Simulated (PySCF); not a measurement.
# How the numerical set-up moves the result for S2 (triplet)

Which parts of the numerical set-up matter for S2 (triplet)? Each run edits the base script.

Method: method and basis as typed in the scripts; program: PySCF 2.14.0.

1 further run of the same task is left out (it didn't finish).

## 1. Where the work starts

S2 (triplet): 2 atoms, charge 0, spin multiplicity 3.

Bond lengths: S1–S2 1.773 Å.

## 2. The base run

File input.py:

```python
from pyscf import gto, scf, cc

mol = gto.M(
    atom='S 0 0 0; S 0 0 1.773',
    basis='cc-pcvdz',
    charge=0,
    spin=2,
    verbose=4,
)
mf = scf.UHF(mol)
mf.kernel()
mycc = cc.CCSD(mf, frozen=10)
mycc.kernel()
mf.dip_moment()
print('orbital energies (hartree):', [e[max(0, n-3):n+3].round(4) for e, n in zip(mf.mo_energy, mol.nelec)])
```

The run is started by

```bash
python input.py
```

Its log is not repeated here.

It gives: E(SCF) = -795.052188 Eh, 9 cycles, E(CCSD) − E(SCF) = -0.25733 Eh, ⟨S²⟩ = 2.032, μ = 0.00 D (of the SCF density).

The bond length is a typed value, not an optimised one. The triplet is typed in the script; nothing here shows that it is the ground state.

## 3. 6-31g(3d)

Edit 1 changes basis set: cc-pcvdz → 6-31g(3d).

Changes to input.py since step 2:

```diff
@@ -4,3 +4,3 @@
     atom='S 0 0 0; S 0 0 1.773',
-    basis='cc-pcvdz',
+    basis='6-31g(3d)',
     charge=0,
```

The run is started by

```bash
python input.py
```

Log:

```text
PySCF version 2.14.0

[INPUT] verbose = 4
[INPUT] num. atoms = 2
[INPUT] num. electrons = 32
[INPUT] charge = 0
[INPUT] spin (= nelec alpha-beta = 2S) = 2
[INPUT] symmetry False subgroup None
[INPUT] Mole.unit = angstrom
[INPUT] Symbol           X                Y                Z      unit          X                Y                Z       unit  Magmom
[INPUT]  1 S      0.000000000000   0.000000000000   0.000000000000 AA    0.000000000000   0.000000000000   0.000000000000 Bohr   0.0
[INPUT]  2 S      0.000000000000   0.000000000000   1.773000000000 AA    0.000000000000   0.000000000000   3.350484418854 Bohr   0.0

nuclear repulsion = 76.4068618136041
number of shells = 20
number of NR pGTOs = 122
number of NR cGTOs = 56
basis = 6-31g(3d)
ecp = {}

******** <class 'pyscf.scf.uhf.UHF'> ********
method = UHF
initial guess = minao
damping factor = 0
level_shift factor = 0
DIIS = <class 'pyscf.scf.diis.CDIIS'>
diis_start_cycle = 1
diis_space = 8
diis_damp = 0
SCF conv_tol = 1e-09
SCF conv_tol_grad = None
SCF max_cycles = 50
direct_scf = True
direct_scf_tol = 1e-13
number electrons alpha = 17  beta = 15
Set gradient conv threshold to 3.16228e-05
init E= -795.324301905081
[... the frontier-level lines of each cycle are left out ...]

cycle= 1 E= -794.995063637923  delta_E= 0.329  |g|= 0.156  |ddm|=  1.7
cycle= 2 E= -795.017102331014  delta_E= -0.022  |g|= 0.0733  |ddm|= 0.227
cycle= 3 E= -795.020541117285  delta_E= -0.00344  |g|= 0.0264  |ddm|= 0.106
cycle= 4 E= -795.02164242927  delta_E= -0.0011  |g|= 0.0068  |ddm|= 0.0704
cycle= 5 E= -795.021712312015  delta_E= -6.99e-05  |g|= 0.00146  |ddm|= 0.0227
cycle= 6 E= -795.021716102304  delta_E= -3.79e-06  |g|= 0.000376  |ddm|= 0.00398
cycle= 7 E= -795.021716373818  delta_E= -2.72e-07  |g|= 0.000115  |ddm|= 0.000985
cycle= 8 E= -795.021716399762  delta_E= -2.59e-08  |g|= 2.63e-05  |ddm|= 0.000357
cycle= 9 E= -795.021716400925  delta_E= -1.16e-09  |g|= 4.48e-06  |ddm|= 8.04e-05
cycle= 10 E= -795.021716400956  delta_E= -3.06e-11  |g|= 6.47e-07  |ddm|= 1.49e-05
Extra cycle  E= -795.021716400956  delta_E= -2.27e-13  |g|= 3.03e-07  |ddm|= 1.34e-06
converged SCF energy = -795.021716400956  <S^2> = 2.0480094  2S+1 = 3.0318373

******** <class 'pyscf.cc.uccsd.UCCSD'> ********
CC2 = 0
CCSD nocc = (np.int64(7), np.int64(5)), nmo = (46, 46)
frozen orbitals 10
max_cycle = 50
direct = 0
conv_tol = 1e-07
conv_tol_normt = 1e-06
diis_space = 6
diis_start_cycle = 0
diis_start_energy_diff = 1e+09
Init t2, MP2 energy = -0.244063179014568
Init E_corr(UCCSD) = -0.244063179014659
cycle = 1  E_corr(UCCSD) = -0.260741996777089  dE = -0.0166788178  norm(t1,t2) = 0.0705387
cycle = 2  E_corr(UCCSD) = -0.267725603930073  dE = -0.00698360715  norm(t1,t2) = 0.0230916
cycle = 3  E_corr(UCCSD) = -0.27014550804826  dE = -0.00241990412  norm(t1,t2) = 0.0104643
cycle = 4  E_corr(UCCSD) = -0.270608182760645  dE = -0.000462674712  norm(t1,t2) = 0.00236799
cycle = 5  E_corr(UCCSD) = -0.270505044661593  dE = 0.000103138099  norm(t1,t2) = 0.000750553
cycle = 6  E_corr(UCCSD) = -0.270506775900564  dE = -1.73123897e-06  norm(t1,t2) = 0.000145856
cycle = 7  E_corr(UCCSD) = -0.270509192454923  dE = -2.41655436e-06  norm(t1,t2) = 3.89436e-05
cycle = 8  E_corr(UCCSD) = -0.270509100073309  dE = 9.2381614e-08  norm(t1,t2) = 1.21725e-05
cycle = 9  E_corr(UCCSD) = -0.270509126904684  dE = -2.68313751e-08  norm(t1,t2) = 4.47683e-06
cycle = 10  E_corr(UCCSD) = -0.270509090825983  dE = 3.60787015e-08  norm(t1,t2) = 1.03252e-06
cycle = 11  E_corr(UCCSD) = -0.270509071712258  dE = 1.91137248e-08  norm(t1,t2) = 3.4234e-07
UCCSD converged
E(UCCSD) = -795.2922254726682  E_corr = -0.2705090717122582
Dipole moment(X, Y, Z, Debye):  0.00000, -0.00000,  0.00000
orbital energies (hartree): [array([-0.5507, -0.3621, -0.3621,  0.1607,  0.2562,  0.2845]), array([-0.5011, -0.4371, -0.4371,  0.0292,  0.0292,  0.187 ])]
```

Wall time 3.5 s (1 thread, shared host).

The basis set (6-31g(3d)) was meant as a poor choice, so the numbers below may not describe S2 (triplet) as the base run means it. Result: E(SCF) = -795.021716 Eh, 10 cycles, E(CCSD) − E(SCF) = -0.27051 Eh, ⟨S²⟩ = 2.048, μ = 0.00 D (of the SCF density).

## 4. Cartesian functions on

Edit 2 changes Cartesian functions: off → on.

Changes to input.py since step 2:

```diff
@@ -7,2 +7,3 @@
     spin=2,
+    cart=True,
     verbose=4,
```

The run is started by

```bash
python input.py
```

Log:

```text
[... 9 set-up lines left out, the same as in an earlier log ...]
[INPUT] Cartesian GTO integrals (6d 10f)
[... 5 set-up lines left out, the same as in an earlier log ...]
number of shells = 16
number of NR pGTOs = 104
number of NR cGTOs = 58
basis = cc-pcvdz
[... 18 set-up lines left out, the same as in an earlier log ...]
init E= -795.365276134428
[... the frontier-level lines of each cycle are left out ...]

cycle= 1 E= -795.030211132612  delta_E= 0.335  |g|= 0.177  |ddm|= 1.28
cycle= 2 E= -795.050077073027  delta_E= -0.0199  |g|= 0.0752  |ddm|= 0.206
cycle= 3 E= -795.052853788639  delta_E= -0.00278  |g|= 0.0242  |ddm|= 0.0578
cycle= 4 E= -795.053593445355  delta_E= -0.00074  |g|= 0.00521  |ddm|= 0.0416
cycle= 5 E= -795.053628405766  delta_E= -3.5e-05  |g|= 0.00132  |ddm|= 0.00984
cycle= 6 E= -795.053631135523  delta_E= -2.73e-06  |g|= 0.000325  |ddm|= 0.00291
cycle= 7 E= -795.053631325887  delta_E= -1.9e-07  |g|= 7.59e-05  |ddm|= 0.00086
cycle= 8 E= -795.053631334869  delta_E= -8.98e-09  |g|= 1.59e-05  |ddm|= 0.000178
cycle= 9 E= -795.053631335177  delta_E= -3.08e-10  |g|= 4.03e-06  |ddm|= 2.96e-05
Extra cycle  E= -795.053631335193  delta_E= -1.59e-11  |g|= 1.62e-06  |ddm|= 5.22e-06
converged SCF energy = -795.053631335193  <S^2> = 2.0316781  2S+1 = 3.0210449

******** <class 'pyscf.cc.uccsd.UCCSD'> ********
CC2 = 0
CCSD nocc = (np.int64(7), np.int64(5)), nmo = (48, 48)
frozen orbitals 10
max_cycle = 50
direct = 0
conv_tol = 1e-07
conv_tol_normt = 1e-06
diis_space = 6
diis_start_cycle = 0
diis_start_energy_diff = 1e+09
Init t2, MP2 energy = -0.237027782367584
Init E_corr(UCCSD) = -0.237027782369607
cycle = 1  E_corr(UCCSD) = -0.251162280877901  dE = -0.0141344985  norm(t1,t2) = 0.0625706
cycle = 2  E_corr(UCCSD) = -0.257348641920104  dE = -0.00618636104  norm(t1,t2) = 0.0188734
cycle = 3  E_corr(UCCSD) = -0.259176961859096  dE = -0.00182831994  norm(t1,t2) = 0.00771629
cycle = 4  E_corr(UCCSD) = -0.259515396000331  dE = -0.000338434141  norm(t1,t2) = 0.00160876
cycle = 5  E_corr(UCCSD) = -0.259449924200492  dE = 6.54717998e-05  norm(t1,t2) = 0.00050463
cycle = 6  E_corr(UCCSD) = -0.259451394361084  dE = -1.47016059e-06  norm(t1,t2) = 9.8455e-05
cycle = 7  E_corr(UCCSD) = -0.25945298297963  dE = -1.58861855e-06  norm(t1,t2) = 2.6663e-05
cycle = 8  E_corr(UCCSD) = -0.259452836617101  dE = 1.46362529e-07  norm(t1,t2) = 7.98159e-06
cycle = 9  E_corr(UCCSD) = -0.259452863672066  dE = -2.70549648e-08  norm(t1,t2) = 2.36434e-06
cycle = 10  E_corr(UCCSD) = -0.25945283252657  dE = 3.11454963e-08  norm(t1,t2) = 5.0708e-07
UCCSD converged
E(UCCSD) = -795.3130841677195  E_corr = -0.2594528325265697
Dipole moment(X, Y, Z, Debye):  0.00000,  0.00000, -0.00000
orbital energies (hartree): [array([-0.5447, -0.3601, -0.3601,  0.1903,  0.4084,  0.5461]), array([-0.4986, -0.4347, -0.4347,  0.0311,  0.0311,  0.2237])]
```

Run time: 4.4 s. Hardware: 1 thread, shared host.

Result: E(SCF) = -795.053631 Eh (-0.0393 eV from the base), 9 cycles, E(CCSD) − E(SCF) = -0.25945 Eh, ⟨S²⟩ = 2.032, μ = 0.00 D (of the SCF density).

## 5. All runs together

| run | E(SCF) (hartree) | from base (eV) | cycles | gap, α spin (eV) | functions | after the SCF |
| --- | --- | --- | --- | --- | --- | --- |
| base | -795.052188 | 0 | 9 | 14.97 | 54 | CCSD correlation -7.002 eV, core frozen |
| 6-31g(3d) (poor choice) | -795.021716 | not comparable | 10 | 14.23 | 56 | CCSD correlation -7.361 eV, core frozen |
| Cartesian functions on | -795.053631 | -0.0393 | 9 | 14.98 | 58 | CCSD correlation -7.060 eV, core frozen |

Wall time on 1 thread, shared host, start-up included: base 3.6 s; 6-31g(3d) (poor choice) 3.5 s; Cartesian functions on 4.4 s.

Rows marked «poor choice» come from settings spoiled on purpose.
